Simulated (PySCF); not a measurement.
# One shape, several levels: CH3Cl (chloromethane)

We compute a comparison of 6 runs (B2PLYP/STO-6G, UPBE0/STO-6G, wB97X-V/STO-6G, UMP2/STO-6G, NEVPT2(2,2)/STO-6G, UCCSD(T)/STO-6G) of CH3Cl (chloromethane). The job is set up through a Python script.

Program for the calculation: PySCF 2.14.0.

5 further runs of the same task are left out: 5 set aside as unsound or not needed.

**1. Starting point**

CH3Cl: 5 atoms, total charge 0, spin state singlet. SMILES: `CCl`. The C1–H3 distance was set to 1.957 Å, away from the relaxed value. At this shape a bond of the SMILES string is far longer than usual.

Bond lengths: C1–Cl2 1.773 Å, C1–H4 1.088 Å, C1–H5 1.088 Å. Angles: Cl2–C1–H4 108.7°, Cl2–C1–H5 108.6°, H4–C1–H5 110.3°.

**2. The energy at B2PLYP/STO-6G (run 1)**

input.py reads:

```python
from pyscf import gto, dft, mp

system = gto.M(
    atom='''
C        0.010218       0.590311      -0.583410
Cl       1.600518       0.289511      -1.307210
H       -0.284800      -0.715400       0.844700
H       -0.748882       0.483211      -1.354810
H       -0.002682       1.600011      -0.179610
''',
    max_memory=1860,
    basis='sto-6g',
    charge=0,
    verbose=4,
)

myscf = dft.RKS(system, xc='0.53*HF + 0.47*B88, 0.73*LYP')
myscf.conv_tol = 1e-10
myscf.grids.level = 5
myscf.kernel()
if not myscf.converged:
    myscf = myscf.newton().run(myscf.mo_coeff, myscf.mo_occ)

pt = mp.MP2(myscf, frozen=6).run()
etot = myscf.e_tot + 0.27 * pt.e_corr
print('PT2 part  %.8f' % (0.27 * pt.e_corr))
print('Final energy', etot)
```

The run is started by

```
$ OMP_NUM_THREADS=1 python input.py
```

The program printed:

```text
PySCF version 2.14.0

[... 71 lines left out ...]
converged SCF energy = -497.973777225276
[... 1 line left out ...]
******** <class 'pyscf.mp.mp2.RMP2'> ********
nocc = 7, nmo = 11
frozen orbitals 6
E(RMP2) = -498.117808682616  E_corr = -0.144031457339802
E(SCS-RMP2) = -498.13577287908  E_corr = -0.161995653804593
E_corr(same-spin) = -0.0125101096190425
E_corr(oppo-spin) = -0.13152134772076
PT2 part  -0.03888849
Final energy -498.01266571875755
```

It took 2.9 s on 1 thread of Arm Neoverse V1, shared host; peak memory 0.19 GiB.

**3. The energy at UPBE0/STO-6G (run 2)**

input.xyz reads:

```xyz
5
CH3Cl
C      0.010218     0.590311    -0.583410
Cl     1.600518     0.289511    -1.307210
H     -0.284800    -0.715400     0.844700
H     -0.748882     0.483211    -1.354810
H     -0.002682     1.600011    -0.179610
```

calc.py reads:

```python
from pyscf import gto, dft

system = gto.M(
    atom='input.xyz',
    basis='sto-6g',
    spin=0,
    max_memory=1860,
    verbose=3,
)

mf = dft.UKS(system, xc='pbe0')
mf.conv_tol = 1e-10
mf.grids.level = 5
mf.kernel()
if not mf.converged:
    mf = mf.newton().run(mf.mo_coeff, mf.mo_occ)
for _ in range(3):
    mo, _, stable, _ = mf.stability(return_status=True)
    if stable:
        break
    mf.kernel(mf.make_rdm1(mo, mf.mo_occ))

energy = mf.e_tot
print(f'total energy: {energy:.8f} hartree')
```

The run is started by

```
$ OMP_NUM_THREADS=1 python calc.py
```

The program printed:

```text
converged SCF energy = -498.074724000087  <S^2> = 8.2666318e-11  2S+1 = 1
<class 'pyscf.dft.uks.UKS'> wavefunction has an internal instability
converged SCF energy = -498.077219680131  <S^2> = 0.29661686  2S+1 = 1.4786708
<class 'pyscf.dft.uks.UKS'> wavefunction is stable in the internal stability analysis
total energy: -498.07721968 hartree
```

Wall time 19 s (1 thread of Arm Neoverse V1, shared host); peak memory 0.39 GiB.

Runs 3 to 4 aren't shown in full; the table further down has their settings and results.

**4. A single-point energy at NEVPT2(2,2)/STO-6G (run 5)**

calc.py reads:

```python
import numpy
from pyscf import gto, scf, mp, mcscf, mrpt

molecule = gto.M(
    atom='''
C      0.010218     0.590311    -0.583410
Cl     1.600518     0.289511    -1.307210
H     -0.284800    -0.715400     0.844700
H     -0.748882     0.483211    -1.354810
H     -0.002682     1.600011    -0.179610
''',
    spin=0,
    basis='sto-6g',
    max_memory=1860,
    verbose=3,
)

mf = scf.RHF(molecule)
mf.conv_tol = 1e-10
mf.kernel()
if not mf.converged:
    mf = mf.newton().run(mf.mo_coeff, mf.mo_occ)

pt = mp.MP2(scf.addons.convert_to_uhf(mf)).run()
noons, natorbs = mcscf.addons.make_natural_orbitals(pt)
print('natural occupations', numpy.round(noons[:40], 4))
cas = mcscf.CASSCF(mf, 2, 2)
cas.fix_spin_(ss=0.0)
cas.natorb = True
cas.kernel(natorbs)
e_pt2 = mrpt.NEVPT(cas).kernel()
e_final = cas.e_tot + e_pt2
print('E(%s) = %.9f' % ('NEVPT2', e_final))
```

The run is started by

```
$ OMP_NUM_THREADS=1 python calc.py
```

The program printed:

```text
converged SCF energy = -497.294235883204
E(UMP2) = -497.401505687965  E_corr = -0.107269804760574
E(SCS-UMP2) = -497.414818849614  E_corr = -0.120582966409686
natural occupations [2.     2.     2.     2.     2.     2.     1.9994 1.9993 1.9977 1.989
 1.9854 1.9791 1.9049 0.097  0.0226 0.0138 0.0119]
CASSCF energy = -497.382066899052
CASCI E = -497.382066899052  E(CI) = -1.31146572401440  S^2 = 0.0000000
Sr    (-1)',   E = -0.00000000000148
Si    (+1)',   E = -0.00000000002485
Sijrs (0)  ,   E = -0.04095813965543
Sijr  (+1) ,   E = -0.00420747547146
Srsi  (-1) ,   E = -0.00159511645661
Srs   (-2) ,   E = -0.00009932857057
Sij   (+2) ,   E = -0.00019978556853
Sir   (0)' ,   E = -0.00571929778413
Nevpt2 Energy = -0.052779143533055
E(NEVPT2) = -497.434846043
```

It took 1 s on 1 thread of Arm Neoverse V1, shared host; peak memory 0.12 GiB.

**5. The energy at UCCSD(T)/STO-6G (run 6)**

run.py reads:

```python
from pyscf import gto, scf, cc

molecule = gto.Mole()
molecule.atom = [
    ('C', (0.010218, 0.590311, -0.583410)),
    ('Cl', (1.600518, 0.289511, -1.307210)),
    ('H', (-0.284800, -0.715400, 0.844700)),
    ('H', (-0.748882, 0.483211, -1.354810)),
    ('H', (-0.002682, 1.600011, -0.179610)),
]
molecule.verbose = 4
molecule.max_memory = 1860
molecule.basis = 'sto-6g'
molecule.charge = 0
molecule.build()

mf = scf.UHF(molecule)
mf.conv_tol = 1e-10
mf.kernel()
if not mf.converged:
    mf = mf.newton().run(mf.mo_coeff, mf.mo_occ)
for _ in range(3):
    mo, _, stable, _ = mf.stability(return_status=True)
    if stable:
        break
    mf.kernel(mf.make_rdm1(mo, mf.mo_occ))

mycc = cc.CCSD(mf, frozen=6)
mycc.kernel()
e_t = mycc.ccsd_t()
e_tot = mycc.e_tot + e_t
print(f'total energy: {e_tot:.8f} hartree')
```

The run is started by

```
$ OMP_NUM_THREADS=1 python run.py
```

The program printed:

```text
PySCF version 2.14.0

[... 89 lines left out ...]
converged SCF energy = -497.294235883203  <S^2> = 5.1283422e-12  2S+1 = 1
[... 68 lines left out ...]
converged SCF energy = -497.350105917504  <S^2> = 0.7652678  2S+1 = 2.01521
[... 14 lines left out ...]
Init t2, MP2 energy = -0.0522495988052381
[... 20 lines left out ...]
UCCSD converged
[... 2 lines left out ...]
total energy: -497.45222695 hartree
```

Run time: 1.2 s. Hardware: 1 thread of Arm Neoverse V1, shared host; peak memory 0.12 GiB.

**6. All runs side by side**

| run | level | frozen core orbitals | follow instability | energy (Eh) | dipole moment (D) of the reference | HOMO energy (eV) | LUMO energy (eV) | wall time |
| --- | --- | --- | --- | --- | --- | --- | --- | --- |
| 1 | B2PLYP/STO-6G | 6 | – | -498.012666 | 1.88 | -7.02 | 1.86 | 2.9 s |
| 2 | UPBE0/STO-6G | – | yes | -498.077220 | 1.81 | -5.89 | 0.58 | 19 s |
| 3 | wB97X-V/STO-6G | – | – | -498.198609 | 1.86 | -8.38 | 2.71 | 18 s |
| 4 | UMP2/STO-6G | 6 | yes | -497.402356 | 2.08 | -9.80 | 6.81 | 1 s |
| 5 | NEVPT2(2,2)/STO-6G | – | – | -497.434846 | 2.10 | -8.66 | 4.55 | 1 s |
| 6 | UCCSD(T)/STO-6G | 6 | yes | -497.452227 | 2.08 | -9.80 | 6.81 | 1.2 s |

**7. Results**

| quantity | value |
| --- | --- |
| run 6: total energy | -497.45223 Eh |
| run 6: dipole moment (Hartree–Fock density) | 2.08 D |
| run 6: HOMO energy (Hartree–Fock orbitals) | -9.80 eV |
| run 6: LUMO energy (Hartree–Fock orbitals) | 6.81 eV |
| run 6: HOMO–LUMO gap (Hartree–Fock orbitals) | 16.61 eV |
| run 6: correlation energy (6 core orbitals frozen) | -102.1 mEh |
| run 6: (T) correction | -1.97 mEh |
| run 6: ⟨S²⟩ of the reference determinant | 0.765 |
| run 6: T1 diagnostic | 0.077 |

What this shows: Over runs 1, 2, 3 the dipole moment (its size) runs from 1.81 D (UPBE0/STO-6G) to 1.88 D (B2PLYP/STO-6G). A double hybrid's value is that of its SCF part. Over runs 1, 2, 3 the HOMO–LUMO gap runs from 6.47 eV (UPBE0/STO-6G) to 11.09 eV (wB97X-V/STO-6G). Totals of different functionals can't be ranked against each other. In runs 1, 2, 3, 4, 5, 6 the basis is minimal, so the values are rough. In runs 1, 3 a closed-shell determinant meets a far-stretched bond, which it describes badly. Spin contamination of the reference: run 4 ⟨S²⟩ = 0.77, run 6 ⟨S²⟩ = 0.77, run 2 ⟨S²⟩ = 0.30. Where it is this large, the reference is a mixture of spin states, and values that rest on it are in doubt. All runs together took 43 s, the longest 19 s.
